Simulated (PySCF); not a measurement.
# Changing the system itself: AlB (triplet), part 3 of 3

PySCF 2.14.0; each run moves one setting of the base script, with the edits that it forces. Earlier steps stand in the parts before.

**6. PCM, ε = 32.6**

Variant 4 changes solvent: none (gas phase) → PCM, ε = 32.6; step after the SCF: optimize → analyze.

input.py

```python
from pyscf import gto, dft, solvent

mol = gto.M(
    atom='Al 0 0 0; B 0 0 2.01',
    basis='lanl2dz',
    ecp={'Al': 'lanl2dz'},
    charge=0,
    spin=2,
    symmetry=True,
    verbose=4,
)
mf = dft.ROKS(mol, xc='wb97x')
mf = solvent.PCM(mf)
mf.with_solvent.eps = 32.6
mf.kernel()
mf.mulliken_pop()
mf.dip_moment()
print('orbital energies (hartree):', mf.mo_energy[..., max(0, mol.nelec[1]-3):mol.nelec[0]+3].round(4))
```

On the command line:

```sh
> OMP_NUM_THREADS=1 python input.py
```

Log:

```text
[... 28 set-up lines left out, the same as in an earlier log ...]
******** <class 'pyscf.solvent._attach_solvent.PCMSymAdaptedROKS'> ********
method = PCMSymAdaptedROKS
[... 26 set-up lines left out, the same as in an earlier log ...]
******** <class 'pyscf.solvent.pcm.PCM'> (In testing) ********
[... 1 set-up line left out, the same as in an earlier log ...]
WARN: PCM is an experimental feature. It is still in testing.
Features and APIs may be changed in the future.
[... 1 set-up line left out, the same as in an earlier log ...]
lebedev_order = 29 (302 grids per sphere)
eps = 32.6
frozen = False
[... 4 set-up lines left out, the same as in an earlier log ...]
PCM E_diel = -6.91206042873636e-06
Solvent Energy = -6.91206042873636e-06
init E= -25.938355997222
HOMO (E1y) = -0.0518509383662188  LUMO (A1) = -0.0256482126676518
PCM E_diel = -0.0344456905604005
Solvent Energy = -0.0344456905604005
cycle= 1 E= -26.598306252932  delta_E= -0.66  |g|= 0.135  |ddm|= 1.54
HOMO (E1y) = -0.136354301972609  LUMO (A1) = -0.0373434952679141
PCM E_diel = -0.00795812654935119
Solvent Energy = -0.00795812654935119
cycle= 2 E= -26.6166749748299  delta_E= -0.0184  |g|= 0.0618  |ddm|= 0.318
HOMO (E1y) = -0.15343707586195  LUMO (A1) = -0.0468894852191175
PCM E_diel = -0.012096642533524
Solvent Energy = -0.012096642533524
cycle= 3 E= -26.6196676442474  delta_E= -0.00299  |g|= 0.0263  |ddm|= 0.116
HOMO (E1y) = -0.142168836919151  LUMO (A1) = -0.038066613013521
PCM E_diel = -0.00943186320706521
Solvent Energy = -0.00943186320706521
cycle= 4 E= -26.6205961978591  delta_E= -0.000929  |g|= 0.00985  |ddm|= 0.0489
HOMO (E1y) = -0.143175530841664  LUMO (A1) = -0.0386161171994828
PCM E_diel = -0.00876846297080279
Solvent Energy = -0.00876846297080279
cycle= 5 E= -26.6210318955166  delta_E= -0.000436  |g|= 0.00634  |ddm|= 0.0441
HOMO (E1y) = -0.141394885269301  LUMO (A1) = -0.0367653517008306
PCM E_diel = -0.00782064903202377
Solvent Energy = -0.00782064903202377
cycle= 6 E= -26.6212244185768  delta_E= -0.000193  |g|= 0.000506  |ddm|= 0.0512
HOMO (E1y) = -0.141294849009751  LUMO (A1) = -0.0369440452779282
PCM E_diel = -0.00777397301095149
Solvent Energy = -0.00777397301095149
cycle= 7 E= -26.621224736872  delta_E= -3.18e-07  |g|= 0.000153  |ddm|= 0.00265
HOMO (E1y) = -0.141338415557475  LUMO (A1) = -0.0368979000265086
PCM E_diel = -0.00778303778948057
Solvent Energy = -0.00778303778948057
cycle= 8 E= -26.6212247674734  delta_E= -3.06e-08  |g|= 2.22e-05  |ddm|= 0.000466
HOMO (E1y) = -0.14133149254817  LUMO (A1) = -0.0368795156048463
PCM E_diel = -0.00778278222946983
Solvent Energy = -0.00778278222946983
cycle= 9 E= -26.6212247683278  delta_E= -8.54e-10  |g|= 3.53e-06  |ddm|= 0.000157
HOMO (E1y) = -0.141333125243909  LUMO (A1) = -0.0368797043423994
PCM E_diel = -0.00778297157525992
Solvent Energy = -0.00778297157525992
Extra cycle  E= -26.6212247683394  delta_E= -1.15e-11  |g|= 2.01e-06  |ddm|= 1.45e-05
converged SCF energy = -26.6212247683394
 ** Mulliken pop  **
pop of  0 Al 3s           0.92856
pop of  0 Al 4s           0.79830
pop of  0 Al 3px          0.15420
pop of  0 Al 3py          0.15420
pop of  0 Al 3pz          0.19169
pop of  0 Al 4px          0.08347
pop of  0 Al 4py          0.08347
pop of  0 Al 4pz          0.03822
pop of  1 B 1s            1.99899
pop of  1 B 2s            0.79116
pop of  1 B 3s            1.01485
pop of  1 B 2px           0.54661
pop of  1 B 2py           0.54661
pop of  1 B 2pz           0.19229
pop of  1 B 3px           0.21573
pop of  1 B 3py           0.21573
pop of  1 B 3pz           0.04596
 ** Mulliken atomic charges  **
charge of    0Al =      0.56790
charge of    1B =     -0.56790
Dipole moment(X, Y, Z, Debye):  0.00000,  0.00000, -3.34967
orbital energies (hartree): [-6.8913 -0.5565 -0.3277 -0.1413 -0.1413 -0.0369  0.0574  0.0574]
```

Wall time 1.1 s (1 thread of AMD EPYC 9R45, shared host).

Result: E(SCF) = -26.621225 Eh (-0.1287 eV from the base), 9 cycles, μ = 3.35 D.

The bond length is a typed value, not an optimised one.

**7. Side by side**

The summary covers parts 1 to 3.

| run | E(SCF) (hartree) | from base (eV) | cycles | SCF dipole (D) | after the SCF |
| --- | --- | --- | --- | --- | --- |
| base | -26.616494 | 0 | 10 | n/a | bond 2.114 Å, -0.054 eV |
| charge +1 (doublet) | -26.327600 | +7.8612 | 9 | n/a | bond 2.774 Å, -0.774 eV |
| electric field 0.005 a.u. | -26.614939 | +0.0423 | 10 | 0.16 | n/a |
| bond 2.512 Å | -26.603549 | +0.3522 | 10 | n/a | bond 2.114 Å, -0.407 eV |
| PCM, ε = 32.6 | -26.621225 | -0.1287 | 9 | 3.35 | n/a |

SCF columns refer to the geometry typed in the script.

What this shows: Of the runs whose energies can be compared, “bond 2.512 Å” moves the SCF energy most (+0.352 eV). At the SCF level, going to the doublet with one electron fewer costs 7.86 eV at fixed geometry. A continuum solvent with ε = 32.6 lowers the energy by 0.129 eV.
